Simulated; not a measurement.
System: rock-salt SrTe. Method: r²SCAN+SOC (plane waves, PAW).

Run with plane-wave cutoff 560 eV, 10×10×10 k mesh, Fermi–Dirac smearing 0.01 eV, PAW data made under PBE.

Cell (measured lattice):

Space group Fm-3m (No. 225); a = b = c = 6.6400 Å, α = β = γ = 90.00°

```json
[
 {"atom": "Sr", "site": "4a", "symmetry": "m-3m", "x": "0.0000", "y": "0.0000", "z": "0.0000"},
 {"atom": "Te", "site": "4b", "symmetry": "m-3m", "x": "0.5000", "y": "0.5000", "z": "0.5000"}
]
```
(The calculation used a cell of 2 atoms; values per cell refer to that cell.)

Task: Give the computed band gap, smallest direct gap on the k points sampled and direct gap at Γ.

Result: 
- band gap: 1.82 eV (indirect)
- smallest direct gap on the k points sampled: 2.61 eV
- direct gap at Γ: 3.40 eV

Note: cell and atoms aren't relaxed at this level (pressure 1.1 GPa).

Computed values are for the static lattice.

It cost around 80 core-seconds (rough) of CPU time.
